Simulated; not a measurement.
I need a composite energy at a relaxed geometry of AlF (charge -1). Use the program, Python API. Use (for the species named): B3LYP, def2-SVP basis, multiplicity 2.

```yaml
atoms:
  - { symbol: Al, position_ang: [0.0000, 0.0000, 0.0000] }
  - { symbol: F, position_ang: [0.0000, 0.0000, 1.9100] }
```

Script `composite.py`:
```python
"""Relax AlF(-) cheaply, then refine its energy."""

import itertools
import warnings

import dft
from ase.data import atomic_numbers, covalent_radii
import numpy as np

GEOMETRY = """
Al    0.00000    0.00000    0.00000
F     0.00000    0.00000    1.91000
"""


def main() -> None:
    warnings.simplefilter("ignore", dft.DeckWarning)

    system = dft.Crystal.molecule()
    for line in GEOMETRY.strip().splitlines():
        symbol, *xyz = line.split()
        system = system.atom(symbol, [float(v) for v in xyz])

    model = (
        system.calculation()
        .basis(gaussian="def2-SVP")
        .functional("b3lyp")
        .charge(-1)
        .spin("collinear", total=1)
    )
    symbols = [site.symbol for site in system.cartesian_sites]
    start = np.array([site.position_ang for site in system.cartesian_sites], dtype=float)
    r = model.relax(force_tolerance=0.01).run(threads=1).report
    end = np.array(r["positions_ang"])
    # pairs closer than 1.2 times the sum of covalent radii, before or after
    radius = [covalent_radii[atomic_numbers[s]] for s in symbols]
    span = lambda where, i, j: np.linalg.norm(where[i] - where[j])
    bonded = [(i, j) for i, j in itertools.combinations(range(len(symbols)), 2) if min(span(start, i, j), span(end, i, j)) < 1.2 * (radius[i] + radius[j])]
    print("pair        before    after (A)")
    for i, j in bonded:
        print(f"{symbols[i]}{i}-{symbols[j]}{j}".ljust(10), f"{span(start, i, j):8.4f} {span(end, i, j):8.4f}")

    minimum = dft.Crystal.molecule()
    for symbol, place in zip(symbols, end):
        minimum = minimum.atom(symbol, place.tolist())
    at_minimum = minimum.calculation().charge(-1).spin("collinear", total=1)
    # MP2 extrapolated to the basis limit, plus the small-basis difference CCSD(T) - MP2
    level = lambda method, basis: at_minimum.basis(gaussian=basis).correlation(method).run(threads=1).report
    small, large, cluster = level("mp2", "cc-pVDZ"), level("mp2", "cc-pVTZ"), level("ccsd_t", "cc-pVDZ")
    corr = lambda each: (each["free_energy_ev"] - each["reference_energy_ev"]) / 27.211386246
    mp2_limit = (27 * corr(large) - 8 * corr(small)) / 19
    pieces = {"HF / cc-pVTZ": large["reference_energy_ev"] / 27.211386246, "MP2 correlation, DZ-TZ limit": mp2_limit, "CCSD(T) - MP2 / cc-pVDZ": corr(cluster) - corr(small)}
    for name, value in pieces.items():
        print(f"{name:32s} {value:14.6f} Ha")
    print(f"{'sum':32s} {sum(pieces.values()):14.6f} Ha")
    print("T1 diagnostic", round(cluster["correlation"]["coupled_cluster"]["t1_diagnostic"], 4))


if __name__ == "__main__":
    main()
```

`python composite.py` gives:
```text
pair        before    after (A)
Al0-F1       1.9100   1.7397
HF / cc-pVTZ                        -341.439776 Ha
MP2 correlation, DZ-TZ limit          -0.350078 Ha
CCSD(T) - MP2 / cc-pVDZ               -0.019348 Ha
sum                                 -341.809203 Ha
T1 diagnostic 0.0192
```

Reading the output:
- Total energies depend on the basis set; only differences at equal settings carry meaning.
- The sum leaves out core correlation, relativity, the Hartree-Fock basis error and zero-point energy; a DZ-TZ extrapolation is rough.
- The run takes the species as open-shell (spin multiplicity 2), which needn't be its ground state.
- b3lyp holds the VWN-RPA fit, as in Gaussian; the form of ORCA and Turbomole is b3lyp5.
- Inner cores stay frozen, so this is valence correlation.
- For Al to Cl the sets with a tight d function, cc-pV(X+d)Z, are usual.
- The spin state was assumed, and another may lie lower.
- An extrapolation from small basis sets is rough.
- Anions want diffuse functions, which this basis lacks.
- Timing: 5.9 s on 1 thread of Arm Neoverse V2, with other jobs on the host, peak memory 0.19 GiB.
